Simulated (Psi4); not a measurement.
# UPBE0/6-311+G(d,p) (sweep point 7) run of [BPH4]− (SMILES [BH2-]P)

Aim: the energy change on altering one bond length of [BPH4]− at UPBE0/6-311+G** (sweep point 7), from 2 runs. 

The results are computed with Psi4 1.11.

**1. The system as given**

[BPH4]−: 6 atoms, total charge -1, spin state doublet. SMILES: `[BH2-]P`. Geometry: relaxed at GFN2-xTB.

Bond lengths: B1–P2 1.844 Å, B1–H3 1.195 Å, B1–H4 1.190 Å, P2–H5 1.440 Å, P2–H6 1.441 Å. Angles: B1–P2–H5 104.9°, B1–P2–H6 105.2°, P2–B1–H3 122.3°, P2–B1–H4 117.6°, H5–P2–H6 84.4°, H3–B1–H4 120.1°.

**2. The energy at UPBE0/6-311+G(d,p) (sweep point 7)**

The input, input.dat:

```
memory 1600 MB

molecule geom {
  -1 2
  B      0.058330    -0.904490    -0.063420
  P      0.594500     0.859390    -0.069700
  H     -1.074820    -1.226640     0.137320
  H      0.887520    -1.733390    -0.266300
  H     -0.421990     1.553630    -0.816460
  H     -0.043540     1.451500     1.078550
  units angstrom
  symmetry c1
}

set basis 6-311+G**
set reference uks
set puream true
set scf_type pk
set dft_radial_points 99
set dft_spherical_points 590
set maxiter 150

e, wfn = energy("pbe0", return_wfn=True)
```

Started as:

```sh
$ psi4 input.dat output.dat -n 1
```

output.dat:

```text
[...]
  Running in c1 symmetry.
[...]
  Nuclear repulsion =   46.180807373407774
[...]
  Multiplicity = 2
[...]
  Nalpha       = 13
  Nbeta        = 12
[...]
    Number of basis functions: 76
[...]
   @UKS iter   1:  -368.12499445786432   -2.23907e-01   8.98378e-03 ADIIS/DIIS
[...]
   @UKS iter   9:  -368.41877749787119   -1.06054e-07   9.83039e-07 DIIS
[...]
   @S^2 Observed:                7.542773289E-01
[...]
    Orbital Energies [Eh]
    ---------------------
    Alpha Occupied:
       1A    -76.982125     2A     -6.532903     3A     -6.386593
       4A     -4.523311     5A     -4.521962     6A     -4.517959
       7A     -0.455882     8A     -0.288864     9A     -0.184891
      10A     -0.167205    11A     -0.127643    12A     -0.049856
      13A      0.039005
    Alpha Virtual:
      14A      0.139100    15A      0.160994    16A      0.171227
      17A      0.171296    18A      0.187916    19A      0.191363
      20A      0.192275    21A      0.237426    22A      0.241008
      23A      0.300970    24A      0.325443    25A      0.328528
[...]
  @UKS Final Energy:  -368.41877749787119
   => Energetics <=
    Nuclear Repulsion Energy =             46.1808073734077738
    One-Electron Energy =                -604.3735729407247845
    Two-Electron Energy =                 211.5588836966018107
    DFT Exchange-Correlation Energy =     -21.7848956271560112
    Empirical Dispersion Energy =           0.0000000000000000
    VV10 Nonlocal Energy =                  0.0000000000000000
    Total Energy =                       -368.4187774978711900
[...]
 Multipole Moments:
 ------------------------------------------------------------------------------------
     Multipole            Electronic (a.u.)      Nuclear  (a.u.)        Total (a.u.)
 ------------------------------------------------------------------------------------
 L = 1.  Multiply by 2.5417464519 to convert [e a0] to [Debye]
 Dipole X            :          2.0408354           -1.9647676            0.0760679
 Dipole Y            :          1.7284899           -0.5670128            1.1614771
 Dipole Z            :         -0.3081764            0.3604188            0.0522424
 Magnitude           :                                                    1.1651372
[...]
```

It took 12 s on 1 thread of Intel Xeon Platinum 8488C (Sapphire Rapids), shared host; peak memory 0.92 GiB.

**3. The distorted shape, same level**

The input, calc.inp:

```
memory 1.6 GB

molecule {
  -1 2
  B     -0.356261    -0.490044     0.038019
  P      0.179909     1.273836     0.031739
  H     -1.489411    -0.812194     0.238759
  H      0.887520    -1.733390    -0.266300
  H     -0.836581     1.968076    -0.715021
  H     -0.458131     1.865946     1.179989
  symmetry c1
}

set {
  reference uks
  puream true
  scf_type pk
  dft_radial_points 99
  dft_spherical_points 590
  maxiter 150
}

e_tot = energy("pbe0/6-311+G**")
```

Started as:

```sh
$ psi4 -n 1 calc.inp calc.out
```

calc.out:

```text
[...]
  Running in c1 symmetry.
[...]
  Nuclear repulsion =   44.873264460099001
[...]
  Multiplicity = 2
[...]
  Nalpha       = 13
  Nbeta        = 12
[...]
    Number of basis functions: 76
[...]
   @UKS iter   1:  -368.08036882790066   -2.67769e-01   8.73592e-03 DIIS/ADIIS
[...]
   @UKS iter  11:  -368.36448025547458   -2.07714e-08   2.73778e-07 DIIS
[...]
   @S^2 Observed:                7.598390358E-01
[...]
    Orbital Energies [Eh]
    ---------------------
    Alpha Occupied:
       1A    -76.995713     2A     -6.589719     3A     -6.399984
       4A     -4.536633     5A     -4.535356     6A     -4.531414
       7A     -0.468755     8A     -0.282203     9A     -0.197062
      10A     -0.181621    11A     -0.089596    12A     -0.058724
      13A      0.024577
    Alpha Virtual:
      14A      0.134522    15A      0.161971    16A      0.168466
      17A      0.170496    18A      0.185770    19A      0.189765
      20A      0.193552    21A      0.219316    22A      0.229084
      23A      0.243260    24A      0.293744    25A      0.320726
[...]
  @UKS Final Energy:  -368.36448025547458
   => Energetics <=
    Nuclear Repulsion Energy =             44.8732644600990014
    One-Electron Energy =                -601.4394874493470979
    Two-Electron Energy =                 209.9026768839809449
    DFT Exchange-Correlation Energy =     -21.7009341502074662
    Empirical Dispersion Energy =           0.0000000000000000
    VV10 Nonlocal Energy =                  0.0000000000000000
    Total Energy =                       -368.3644802554746320
[...]
 Multipole Moments:
 ------------------------------------------------------------------------------------
     Multipole            Electronic (a.u.)      Nuclear  (a.u.)        Total (a.u.)
 ------------------------------------------------------------------------------------
 L = 1.  Multiply by 2.5417464519 to convert [e a0] to [Debye]
 Dipole X            :          1.2531605           -1.5931376           -0.3399771
 Dipole Y            :          2.6559321           -0.9385128            1.7174194
 Dipole Z            :         -0.1083363            0.2694912            0.1611549
 Magnitude           :                                                    1.7581480
[...]
```

Wall time 14 s (1 thread of Intel Xeon Platinum 8488C (Sapphire Rapids), shared host); peak memory 0.92 GiB.

**4. Results**

Level: UPBE0/6-311+G** (sweep point 7).

```
                                                         quantity          value
                                        first shape: total energy  -368.41878 Eh
                  first shape: HOMO energy (highest over α and β)        1.06 eV
                   first shape: LUMO energy (lowest over α and β)        3.79 eV
                                                first shape: ⟨S²⟩          0.754
                                    distorted shape: total energy  -368.36448 Eh
              distorted shape: HOMO energy (highest over α and β)        0.67 eV
               distorted shape: LUMO energy (lowest over α and β)        3.66 eV
                                            distorted shape: ⟨S²⟩          0.760
energy change with the B1–H4 bond stretched from 1.190 to 1.785 Å       1.478 eV
```

With the B1–H4 bond stretched from 1.190 to 1.785 Å the energy rises by 1.48 eV (143 kJ/mol). The first shape isn't relaxed at this level, so the change isn't measured from a minimum. The HOMO (first shape) lies at positive energy, 1.06 eV; only total energies tell whether the electron is bound. The HOMO (distorted shape) lies at positive energy, 0.67 eV; only total energies tell whether the electron is bound.
